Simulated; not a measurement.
Ideal-gas functions of C₂H₂FNO (`N#COCF`) at 800 K and 1 bar, from a frequency run at PBE0-D4/def2-TZVP.

Molar mass 75.04 g/mol, point group Cs (symmetry number 1), electronic degeneracy 1, moments of inertia 12.994, 195.827, 205.481 u Å². Harmonic wavenumbers (cm⁻¹, unscaled): 34, 179, 460, 527, 602, 981, 1155, 1179, 1207, 1267, 1454, 1529, 2394, 3065, 3140.

Use S(trans) = R[1.5 ln M + 2.5 ln T − 1.1517]; rotational temperatures θ = 24.2544 K / I; S(rot) = R[ln(√π/σ · √(T³/θAθBθC)) + 1.5]; for each mode x = 1.438777 ν̃/T, S = R[x/(eˣ − 1) − ln(1 − e⁻ˣ)] and H = RT x/(eˣ − 1); 1 cm⁻¹ = 0.0119627 kJ/mol; R = 8.31446 J/(mol·K).

By hand: the entropy, in J/(mol·K).

Translation 183.2. Rotation: θ = 1.8666, 0.1239, 0.118 K, giving 115.6. Vibration, mode by mode: 31.55, 17.77, 10.12, 9.06, 8.05, 4.59, 3.59, 3.47, 3.33, 3.06, 2.35, 2.11, 0.60, 0.22, 0.20, in all 100.1. Electronic 0.0. Sum 398.9 J/(mol·K).

By hand: H − E and G − E in kJ/mol, counted from the electronic energy.

Zero-point energy ½ × 19173 × 0.0119627 = 114.7; thermal vibration 37.3; translation, rotation and pV give 4 RT = 26.6. H − E = 178.6 kJ/mol, and G − E = 178.6 − 800 × 398.9/1000 = -140.5 kJ/mol.

Vibration gives 25 % of the entropy, 31.6 J/(mol·K) of it from the mode under 150 cm⁻¹: soft modes count most, and the harmonic formula is weakest for them. The sum counts one conformer and one mirror image; others add a mixing term.

Wall times of runs on this molecule (7 atoms): PBE0-D4/def2-TZVP relaxation, 21 s; PBE0-D4/def2-TZVP vibrational analysis, 82 s. They ran on 2 threads of Arm Neoverse V2. The hosts were shared with other jobs. The program was a development build.
